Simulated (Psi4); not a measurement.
# M06-L/cc-pVDZ (sweep point 1) run of OF2 (oxygen difluoride)

What is the vertical ionisation energy of OF2 (oxygen difluoride) at M06-L/cc-pVDZ (sweep point 1)? The job is set up through a Python script.

The results are computed with Psi4 1.11.

**1. The molecule**

The species is OF2 (3 atoms), meant as a singlet with charge 0. As SMILES, `FOF`. Geometry: relaxed at GFN2-xTB.

Bond lengths: F1–O2 1.366 Å, O2–F3 1.366 Å. Angles: F1–O2–F3 106.0°.

**2. A single-point energy at M06-L/cc-pVDZ (sweep point 1)**

Contents of job.py:

```python
import psi4

psi4.set_memory(1600000000)
psi4.set_num_threads(1)
psi4.core.set_output_file('psi4.out', False)

mol = psi4.geometry("""
F      1.80693722    -0.62461118     0.92766655
O      0.00137950     1.02971177     0.11351585
F     -1.80831672    -0.40510059    -1.04118240
units au
symmetry c1
""")

options = {'basis': 'cc-pVDZ', 'puream': True, 'scf_type': 'pk', 'dft_radial_points': 99, 'dft_spherical_points': 590}
psi4.set_options(options)

e_tot, wfn = psi4.energy("M06-L", molecule=mol, return_wfn=True)
print(f'M06-L energy: {e_tot:.10f} Eh')
for k, v in sorted(psi4.core.scalar_variables().items()):
    print(f'{k:45s} {v:18.10f}')
```

The run is started by

```bash
$ python job.py
```

psi4.out:

```text
[...]
  Running in c1 symmetry.
[...]
  Nuclear repulsion =   75.433387308923216
[...]
  Multiplicity = 1
[...]
  Nalpha       = 13
  Nbeta        = 13
[...]
    Number of basis functions: 42
[...]
   @RKS iter   1:  -274.61937588352237   -2.77867e-01   6.73224e-03 DIIS/ADIIS
[...]
   @RKS iter   8:  -274.64150702161317   -4.47177e-08   5.00554e-07 DIIS
[...]
    Orbital Energies [Eh]
    ---------------------
    Doubly Occupied:
       1A    -24.590432     2A    -24.590239     3A    -19.180582
       4A     -1.333818     5A     -1.218939     6A     -0.907813
       7A     -0.594700     8A     -0.535363     9A     -0.503557
      10A     -0.409010    11A     -0.398979    12A     -0.397117
      13A     -0.273476
[...]
  @RKS Final Energy:  -274.64150702161317
   => Energetics <=
    Nuclear Repulsion Energy =             75.4333873089232156
    One-Electron Energy =                -531.3583535253796981
    Two-Electron Energy =                 210.6190462138764588
    DFT Exchange-Correlation Energy =     -29.3355870190331274
    Empirical Dispersion Energy =           0.0000000000000000
    VV10 Nonlocal Energy =                  0.0000000000000000
    Total Energy =                       -274.6415070216131653
[...]
 Multipole Moments:
 ------------------------------------------------------------------------------------
     Multipole            Electronic (a.u.)      Nuclear  (a.u.)        Total (a.u.)
 ------------------------------------------------------------------------------------
 L = 1.  Multiply by 2.5417464519 to convert [e a0] to [Debye]
 Dipole X            :         -0.0201071            0.0249991            0.0048921
 Dipole Y            :         -0.3874786            0.4617161            0.0742374
 Dipole Z            :         -0.0000000           -0.0000000           -0.0000000
 Magnitude           :                                                    0.0743984
[...]
```

Standard output:

```text
M06-L energy: -274.6415070216 Eh
CURRENT ENERGY                                   -274.6415070216
CURRENT REFERENCE ENERGY                         -274.6415070216
DD SOLVATION ENERGY                                 0.0000000000
DFT FUNCTIONAL TOTAL ENERGY                      -274.6415070216
DFT TOTAL ENERGY                                 -274.6415070216
DFT VV10 ENERGY                                     0.0000000000
DFT XC ENERGY                                     -29.3355870190
GRID ELECTRONS ALPHA                               12.9999999507
GRID ELECTRONS BETA                                12.9999999507
GRID ELECTRONS TOTAL                               25.9999999014
NUCLEAR REPULSION ENERGY                           75.4333873089
ONE-ELECTRON ENERGY                              -531.3583535254
PCM POLARIZATION ENERGY                             0.0000000000
PE ENERGY                                           0.0000000000
SCF ITERATION ENERGY                             -274.6415070216
SCF ITERATIONS                                      8.0000000000
SCF TOTAL ENERGY                                 -274.6415070216
TWO-ELECTRON ENERGY                               210.6190462139
XC GRID RADIAL POINTS                              99.0000000000
XC GRID SPHERICAL POINTS                          590.0000000000
XC GRID TOTAL POINTS                           164415.0000000000
```

Run time: 5.4 s. Hardware: 1 thread of Intel Xeon Platinum 8488C (Sapphire Rapids), shared host; peak memory 0.72 GiB.

**3. The doublet cation**

Contents of f2o.py:

```python
import psi4

psi4.set_memory(1600000000)
psi4.set_num_threads(1)
psi4.set_output_file('f2o.out', False)

geom = psi4.geometry("""
1 2
F      1.80693722    -0.62461118     0.92766655
O      0.00137950     1.02971177     0.11351585
F     -1.80831672    -0.40510059    -1.04118240
units bohr
symmetry c1
""")

options = {'basis': 'cc-pVDZ', 'reference': 'uks', 'puream': True, 'scf_type': 'pk', 'dft_radial_points': 99, 'dft_spherical_points': 590, 'maxiter': 150}
psi4.set_options(options)

result, w = psi4.energy('m06-l', molecule=geom, return_wfn=True)
print(f'total energy {result:.8f} hartree = {result * 27.211386:.5f} eV')
```

The run is started by

```bash
$ python f2o.py
```

f2o.out:

```text
[...]
  Running in c1 symmetry.
[...]
  Nuclear repulsion =   75.433387308923216
[...]
  Multiplicity = 2
[...]
  Nalpha       = 13
  Nbeta        = 12
[...]
    Number of basis functions: 42
[...]
   @UKS iter   1:  -274.08034748596731    2.61162e-01   1.22128e-02 ADIIS/DIIS
[...]
   @UKS iter  10:  -274.17412061149196   -1.32035e-08   8.46170e-07 DIIS
[...]
   @S^2 Observed:                7.536482751E-01
[...]
    Orbital Energies [Eh]
    ---------------------
    Alpha Occupied:
       1A    -25.030551     2A    -25.030306     3A    -19.688223
       4A     -1.764918     5A     -1.629431     6A     -1.346820
       7A     -1.010331     8A     -0.952816     9A     -0.950127
      10A     -0.823611    11A     -0.800858    12A     -0.791933
      13A     -0.734560
    Alpha Virtual:
      14A     -0.536060    15A     -0.492186    16A      0.438184
      17A      0.467467    18A      0.477533    19A      0.653903
      20A      0.751280    21A      0.771865    22A      0.793888
      23A      0.826667    24A      0.937802    25A      0.959131
[...]
  @UKS Final Energy:  -274.17412061149196
   => Energetics <=
    Nuclear Repulsion Energy =             75.4333873089232156
    One-Electron Energy =                -520.5422001705265984
    Two-Electron Energy =                 199.7088022376561298
    DFT Exchange-Correlation Energy =     -28.7741099875446906
    Empirical Dispersion Energy =           0.0000000000000000
    VV10 Nonlocal Energy =                  0.0000000000000000
    Total Energy =                       -274.1741206114919578
[...]
 Multipole Moments:
 ------------------------------------------------------------------------------------
     Multipole            Electronic (a.u.)      Nuclear  (a.u.)        Total (a.u.)
 ------------------------------------------------------------------------------------
 L = 1.  Multiply by 2.5417464519 to convert [e a0] to [Debye]
 Dipole X            :         -0.0107281            0.0249991            0.0142710
 Dipole Y            :         -0.2118998            0.4617161            0.2498163
 Dipole Z            :          0.0000000           -0.0000000            0.0000000
 Magnitude           :                                                    0.2502236
[...]
```

The script printed:

```text
total energy -274.17412061 hartree = -7460.65783 eV
```

Run time: 7.8 s. Hardware: 1 thread of Intel Xeon Platinum 8488C (Sapphire Rapids), shared host; peak memory 0.72 GiB.

**4. Summary of results**

At M06-L/cc-pVDZ (sweep point 1):

| quantity | value |
| --- | --- |
| singlet OF2: total energy | -274.64151 Eh |
| singlet OF2: dipole moment | 0.19 D |
| singlet OF2: HOMO energy | -7.44 eV |
| singlet OF2: LUMO energy | -2.78 eV |
| singlet OF2: HOMO–LUMO gap | 4.66 eV |
| doublet cation: total energy | -274.17412 Eh |
| doublet cation: HOMO energy (highest over α and β) | -19.99 eV |
| doublet cation: LUMO energy (lowest over α and β) | -17.84 eV |
| doublet cation: ⟨S²⟩ | 0.754 |
| vertical ionisation energy (to the doublet cation) | 12.718 eV |

The vertical ionisation energy comes to 12.72 eV (1227 kJ/mol). −ε(HOMO) before ionisation, 7.44 eV, is 5.28 eV below this ionisation energy.
